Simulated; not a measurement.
The input, for the program:

```yaml
crystal:
  periodic: [false, false, false]
  atoms:
    - {symbol: Ta, position_ang: [0.000000, 0.000000, 0.365457]}
    - {symbol: Si, position_ang: [0.000000, 0.000000, -2.135346]}
    - {symbol: H, position_ang: [0.000000, 1.185653, -3.053946]}
    - {symbol: H, position_ang: [0.000000, -1.185653, -3.053946]}
basis:
  gaussian: {orbitals: def2-SVP}
magnetization: {spin_polarized: true, initial_magnetization: 7}
correlation: {method: ccsdt_q, electrons: outside_noble_gas}
```

```sh
$ dft run in.yaml --threads 1 --pin off --events-out ev --progress --plain --max-ram 2393MiB
```

Problem. Roughly how long does this take on 1 thread of Arm Neoverse V2, shared host, and how much host memory?

Solution. 91 s wall and 0.65 GiB.

```
1030 factors; integrals over basis functions are off by at most 1.9e-7 eV
mean field evaluation 1: about -9417.7206 eV, gradient 1.1e1 eV
mean field evaluation 2: about -9417.7266 eV, gradient 1.1e1 eV
mean field evaluation 4: about -9419.1498 eV, gradient 2.0e0 eV
mean field evaluation 8: about -9419.2414 eV, gradient 1.8e-1 eV
mean field evaluation 16: about -9418.1216 eV, gradient 8.6e-1 eV
mean field evaluation 32: about -9419.1426 eV, gradient 2.0e0 eV
mean field evaluation 64: about -9418.9575 eV, gradient 1.9e-2 eV
mean field evaluation 96: about -9419.2509 eV, gradient 1.3e-6 eV
mean field evaluation 128: about -9419.2509 eV, gradient 4.5e-2 eV
mean field evaluation 160: about -9419.2318 eV, gradient 1.5e0 eV
...
cycle  19  -4.33823815 eV  change   -1.2e-5 eV  update   2.1e-5
cycle  20  -4.33824086 eV  change   -2.7e-6 eV  update   1.4e-5
cycle  21  -4.33824104 eV  change   -1.8e-7 eV  update   1.0e-5
cycle  22  -4.33824351 eV  change   -2.5e-6 eV  update   7.6e-6
cycle  23  -4.33824626 eV  change   -2.7e-6 eV  update   5.8e-6
cycle  24  -4.33824946 eV  change   -3.2e-6 eV  update   4.6e-6
cycle  25  -4.33825118 eV  change   -1.7e-6 eV  update   3.4e-6
cycle  26  -4.33825115 eV  change    2.9e-8 eV  update   2.5e-6
cycle  27  -4.33825118 eV  change   -3.3e-8 eV  update   1.9e-6
cycle  28  -4.33825138 eV  change   -2.0e-7 eV  update   1.3e-6
perturbative correction -0.00490063 eV, -0.0001800948 hartree
Total energy: -9423.59404307 eV, -346.3106935412 hartree
```
